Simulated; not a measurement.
System: MgSiN2 (Pna2₁, No. 33). Method: G0W0@PBEsol (plane waves, hard PAW, contour deformation, complete-basis limit).

Settings: largest k mesh 6×4×6 (not extrapolated in the mesh).

Cell (measured lattice):

```xyz
16
Lattice="5.2708 0.0000 0.0000 0.0000 6.4692 0.0000 0.0000 0.0000 4.9840" Properties=species:S:1:pos:R:3 pbc="T T T"
N      0.2559     0.6186     1.7304
N      5.0149     5.8506     4.2225
N      2.3795     3.8532     4.2225
N      2.8913     2.6160     1.7304
N      0.5724     4.2390     2.0444
N      4.6984     2.2301     4.5364
N      2.0630     1.0045     4.5364
N      3.2077     5.4647     2.0444
Si     0.3653     0.8080     0.0000
Si     4.9055     5.6612     2.4920
Si     2.2701     4.0426     2.4920
Si     3.0007     2.4266     0.0000
Mg     0.4453     4.0274     4.9172
Mg     4.8255     2.4418     2.4252
Mg     2.1901     0.7928     2.4252
Mg     3.0807     5.6764     4.9172
```

Question: What does this level give for the band gap?

Answer: 
* **band gap**: 5.90 eV (indirect)

Note: cell and atoms aren't relaxed at this level; the gap holds a correction of +0.41 eV to the complete basis.

Static lattice: no zero-point or thermal effects.
